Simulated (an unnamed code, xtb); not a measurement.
## C3H2ClNO: 6 structures ranked

6 gas-phase structures of C3H2ClNO, from a drawn sample of its isomers (lower ones may exist). Each was relaxed with GFN2-xTB:

A. `Clc1ncco1`, a singlet
B. `Clc1ccno1`, a singlet
C. `Clc1cnoc1`, a singlet
D. `Clc1cocn1`, a singlet
E. `Clc1cnco1`, a singlet
F. `Clc1ccon1`, a singlet

Task: Make a reasoned guess at their ranking by r2SCAN-D4/def2-SVP single-point energy.

Result: Calculated order at r2SCAN-D4/def2-SVP: D (0.0), A (1.9), E (4.8), F (102.5), B (103.1), C (110.6) kJ/mol. Less than 1 kcal/mol parts D and A; A and E; F and B, so the order within those pairs means little.

Energies above the lowest of each column, in kJ/mol; the last columns are at B3LYP-D3(BJ)/def2-SVP geometries and were run for some of them only (a dash: not run or not comparable):

```tsv
structure	GFN2-xTB	HF/STO-3G	r2SCAN-D4/def2-SVP	B3LYP-D3(BJ)/def2-SVP	CCSD(T)/def2-SVP + ΔMP2/def2-TZVPP
D	0.0	0.0	0.0	0.0	0.0
A	0.4	4.7	1.9	2.7	2.5
E	4.5	3.1	4.8	5.2	4.0
F	109.0	53.6	102.5	–	–
B	114.5	54.7	103.1	–	–
C	112.5	54.4	110.6	–	–
```

Every level run on D puts it lowest or level with the lowest. Frequencies (B3LYP-D3(BJ)/def2-SVP) were run for A, D, E alone. ΔMP2 is the change of the MP2 energy from the smaller to the larger basis.

Over these structures GFN2-xTB departs from r2SCAN-D4/def2-SVP by 4.0 kJ/mol on average once a common shift is removed. The r2SCAN-D4/def2-SVP energy: about 2.2 s on a shared host (unnamed code, xtb 6.7.1).

Hardware used for the timed runs behind this: 2 threads of Intel Xeon at 2.7 GHz. The machines were shared with other jobs.
